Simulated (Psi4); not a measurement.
# PBE/cc-pVDZ (density fitting with cc-pvtz-jkfit, sweep point 4) run of H3O+ (oxonium)

What is the vertical ionisation energy of H3O+ (oxonium) at PBE/cc-pVDZ (density fitting with cc-pvtz-jkfit, sweep point 4)? 

The results are computed with Psi4 1.11.

## 1. The molecule

H3O+ has 4 atoms, charge +1, and is taken as a singlet. SMILES: `[OH3+]`. Geometry: relaxed at GFN2-xTB.

Bond lengths: O1–H2 0.983 Å, O1–H3 0.983 Å, O1–H4 0.984 Å. Angles: H2–O1–H3 112.0°, H2–O1–H4 112.0°, H3–O1–H4 112.0°.

## 2. The energy at PBE/cc-pVDZ (density fitting with cc-pvtz-jkfit, sweep point 4)

Contents of h3o.py:

```python
import psi4

psi4.set_memory(1600000000)
psi4.set_num_threads(1)
psi4.set_output_file('output.dat', False)

m = psi4.geometry("""
1 1
O      0.37048081    -0.11531109    -0.10752542
H      0.40483603     1.73748979     0.03112379
H     -0.78123168    -0.69281139    -1.44692550
H      0.00591484    -0.92936731     1.52334602
units bohr
symmetry c1
""")

psi4.set_options({
    'basis': 'cc-pVDZ',
    'reference': 'rks',
    'puream': True,
    'scf_type': 'df',
    'dft_radial_points': 99,
    'dft_spherical_points': 590,
    'df_basis_scf': 'cc-pvtz-jkfit',
})

e, wfn = psi4.energy("pbe", return_wfn=True)
print(f'pbe energy: {e:.10f} Eh')
```

Run with:

```
$ python h3o.py
```

output.dat:

```text
[...]
  Running in c1 symmetry.
[...]
  Nuclear repulsion =   13.886771319558083
[...]
  Multiplicity = 1
[...]
  Nalpha       = 5
  Nbeta        = 5
[...]
    Number of basis functions: 29
[...]
   @DF-RKS iter   1:   -76.54429064390790    2.37262e-01   1.62803e-02 ADIIS/DIIS
[...]
   @DF-RKS iter   6:   -76.61897998936942   -4.42242e-08   2.34667e-07 DIIS
[...]
    Orbital Energies [Eh]
    ---------------------
    Doubly Occupied:
       1A    -19.198974     2A     -1.358667     3A     -0.876837
       4A     -0.876736     5A     -0.677538
[...]
  @DF-RKS Final Energy:   -76.61897998936942
   => Energetics <=
    Nuclear Repulsion Energy =             13.8867713195580826
    One-Electron Energy =                -128.3833324568822718
    Two-Electron Energy =                  47.1994798427197964
    DFT Exchange-Correlation Energy =      -9.3218986947650304
    Empirical Dispersion Energy =           0.0000000000000000
    VV10 Nonlocal Energy =                  0.0000000000000000
    Total Energy =                        -76.6189799893694214
[...]
 Multipole Moments:
 ------------------------------------------------------------------------------------
     Multipole            Electronic (a.u.)      Nuclear  (a.u.)        Total (a.u.)
 ------------------------------------------------------------------------------------
 L = 1.  Multiply by 2.5417464519 to convert [e a0] to [Debye]
 Dipole X            :          0.0152452           -0.6180902           -0.6028450
 Dipole Y            :         -0.0047552            0.1923788            0.1876236
 Dipole Z            :         -0.0044160            0.1793975            0.1749815
 Magnitude           :                                                    0.6551666
[...]
```

On the terminal:

```text
pbe energy: -76.6189799894 Eh
```

Run time: 4.2 s. Hardware: 1 thread of AMD EPYC 7B13 (Zen 3), shared host; peak memory 0.41 GiB.

## 3. Doublet [H3O]2+, same level

Contents of run.py:

```python
import psi4

psi4.set_memory(1600000000)
psi4.set_num_threads(1)
psi4.core.set_output_file('psi4.out', False)

mol = psi4.geometry("""
2 2
O      0.37048081    -0.11531109    -0.10752542
H      0.40483603     1.73748979     0.03112379
H     -0.78123168    -0.69281139    -1.44692550
H      0.00591484    -0.92936731     1.52334602
units au
symmetry c1
""")

options = {'reference': 'uks', 'puream': True, 'scf_type': 'df', 'dft_radial_points': 99, 'dft_spherical_points': 590, 'df_basis_scf': 'cc-pvtz-jkfit', 'maxiter': 150}
psi4.set_options(options)

e_tot, wfn = psi4.energy("pbe/cc-pVDZ", return_wfn=True)
print(f'total energy {e_tot:.8f} hartree = {e_tot * 27.211386:.5f} eV')
```

Run with:

```
$ python run.py
```

psi4.out:

```text
[...]
  Running in c1 symmetry.
[...]
  Nuclear repulsion =   13.886771319558083
[...]
  Multiplicity = 2
[...]
  Nalpha       = 5
  Nbeta        = 4
[...]
    Number of basis functions: 29
[...]
   @DF-UKS iter   1:   -75.69834752134649    1.08321e+00   4.78100e-03 DIIS/ADIIS
[...]
   @DF-UKS iter   7:   -75.70883796805937   -4.99158e-09   2.46965e-07 DIIS
[...]
   @S^2 Observed:                7.520376492E-01
[...]
    Orbital Energies [Eh]
    ---------------------
    Alpha Occupied:
       1A    -19.803781     2A     -1.900016     3A     -1.378181
       4A     -1.378074     5A     -1.286486
    Alpha Virtual:
       6A     -0.639878     7A     -0.557690     8A     -0.557538
       9A     -0.179638    10A     -0.179591    11A     -0.128970
      12A     -0.018533    13A      0.154741    14A      0.154751
      15A      0.316882    16A      0.316959    17A      0.568486
      18A      0.695994    19A      0.992092    20A      0.992125
      21A      1.024595    22A      1.233168    23A      1.233520
      24A      1.403011    25A      2.085549    26A      2.085575
[...]
  @DF-UKS Final Energy:   -75.70883796805937
   => Energetics <=
    Nuclear Repulsion Energy =             13.8867713195580826
    One-Electron Energy =                -122.7409023821224991
    Two-Electron Energy =                  42.0683256518049973
    DFT Exchange-Correlation Energy =      -8.9230325572999512
    Empirical Dispersion Energy =           0.0000000000000000
    VV10 Nonlocal Energy =                  0.0000000000000000
    Total Energy =                        -75.7088379680593704
[...]
 Multipole Moments:
 ------------------------------------------------------------------------------------
     Multipole            Electronic (a.u.)      Nuclear  (a.u.)        Total (a.u.)
 ------------------------------------------------------------------------------------
 L = 1.  Multiply by 2.5417464519 to convert [e a0] to [Debye]
 Dipole X            :          0.0535115           -0.6180902           -0.5645788
 Dipole Y            :         -0.0168004            0.1923788            0.1755784
 Dipole Z            :         -0.0154152            0.1793975            0.1639823
 Magnitude           :                                                    0.6135692
[...]
```

Standard output:

```text
total energy -75.70883797 hartree = -2060.14241 eV
```

It took 5.7 s on 1 thread of AMD EPYC 7B13 (Zen 3), shared host; peak memory 0.41 GiB.

## 4. What came out

Level: PBE/cc-pVDZ (density fitting with cc-pvtz-jkfit, sweep point 4).

```
                                            quantity         value
                          singlet H3O+: total energy  -76.61898 Eh
                           singlet H3O+: HOMO energy     -18.44 eV
                           singlet H3O+: LUMO energy      -7.92 eV
                         singlet H3O+: HOMO–LUMO gap      10.51 eV
                       doublet [H3O]2+: total energy  -75.70884 Eh
 doublet [H3O]2+: HOMO energy (highest over α and β)     -35.01 eV
  doublet [H3O]2+: LUMO energy (lowest over α and β)     -30.81 eV
                               doublet [H3O]2+: ⟨S²⟩         0.752
vertical ionisation energy (to the doublet dication)     24.766 eV
```

What this shows: The vertical ionisation energy comes to 24.77 eV (571 kcal/mol). The negative HOMO energy of the first species, 18.44 eV, lies 6.33 eV below that difference.
